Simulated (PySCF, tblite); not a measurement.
Isomers of C4H9P, one GFN2-xTB conformer each. Single-point energies are computed at PBE0/pcSseg-1 (PySCF, gas phase, no added dispersion term), electronic only.

Question: Rank them by PBE0/pcSseg-1 energy, lowest first (kcal/mol).
A. `[CH2:1]=[CH:2][CH2:3][PH:4][CH3:5]` with C1–C2–C3–P4 -104°, C2–C3–P4–C5 58°
B. `[CH3:1][CH2:2][P:3]1[CH2:4][CH2:5]1` with C1–C2–P3–C4 -93°
C. `[H]/[P:5]=[C:3](\[CH2:2][CH3:1])[CH3:4]` with C1–C2–C3–C4 87°
D. `[CH3:1][PH:2][CH:3]1[CH2:4][CH2:5]1` with C1–P2–C3–C4 166°
E. `C[C@@H]1P[C@H]1C`
F. `[CH3:1][P:2]1[CH2:3][CH2:4][CH2:5]1` with C1–P2–C3–C4 -85°, P2–C3–C4–C5 -14°, C3–C4–C5–P2 14°, C1–P2–C5–C4 85°

Answer: F (0.0), E (0.6), B (1.8), C (6.2), A (6.5), D (8.4).

As drawn, the lowest has a four-membered ring, which the highest lacks; the highest has a three-membered ring, which the lowest lacks. Neighbours under 2.5 kcal/mol apart (CP1CCC1 and C[C@@H]1P[C@H]1C; C[C@@H]1P[C@H]1C and CCP1CC1; [H]/P=C(/C)CC and C=CCPC; C=CCPC and CPC1CC1) can change places with a better method, another conformer or zero-point energy. GFN2-xTB itself gives, in the same order: 0.0, 4.1, 8.6, 9.0, 14.0, 9.5. Both levels put the same isomer lowest; measured from each level's own lowest isomer, the values differ by up to 7.5 kcal/mol (C=CCPC: 14.0 against 6.5).

Q: Which frontier levels, dipoles and rotational constants go with these structures?

A: 
| SMILES | HOMO (eV, PBE0/pcSseg-1) | LUMO (eV) | dipole (D) | A, B, C (MHz) |
| --- | --- | --- | --- | --- |
| CP1CCC1 | -6.37 | 0.78 | 1.36 | 6072, 3434, 3238 |
| C[C@@H]1P[C@H]1C | -7.18 | 0.60 | 1.56 | 4993, 3505, 2316 |
| CCP1CC1 | -7.04 | 0.79 | 1.30 | 8246, 2530, 2449 |
| [H]/P=C(/C)CC | -6.88 | -1.32 | 1.99 | 5308, 2819, 2098 |
| C=CCPC | -6.73 | 0.21 | 0.94 | 6460, 2605, 2070 |
| CPC1CC1 | -6.89 | 0.96 | 1.28 | 8770, 2434, 2157 |

Q: What happens when harmonic zero-point energies from GFN2-xTB frequencies are added?

A: 
| SMILES | ZPE (kcal/mol) | electronic (kcal/mol) | with ZPE (kcal/mol) |
| --- | --- | --- | --- |
| CP1CCC1 | 74.8 | 0.0 | 0.4 |
| C[C@@H]1P[C@H]1C | 73.7 | 0.6 | 0.0 |
| CCP1CC1 | 74.5 | 1.8 | 2.0 |
| [H]/P=C(/C)CC | 73.6 | 6.2 | 5.5 |
| C=CCPC | 72.1 | 6.5 | 4.3 |
| CPC1CC1 | 73.1 | 8.4 | 7.2 |

The zero-point energies span 2.7 kcal/mol. C[C@@H]1P[C@H]1C becomes the lowest.

Wall time of the runs with 14 atoms in the input, where recorded: PBE0/pcSseg-1 NMR shielding in PySCF (6 runs), 11 to 50 s each. They ran on one thread of Arm Neoverse V1 or Intel Xeon Platinum 8488C (where recorded). The times give a sense of scale. Some hosts were shared with other jobs, which can slow a run.
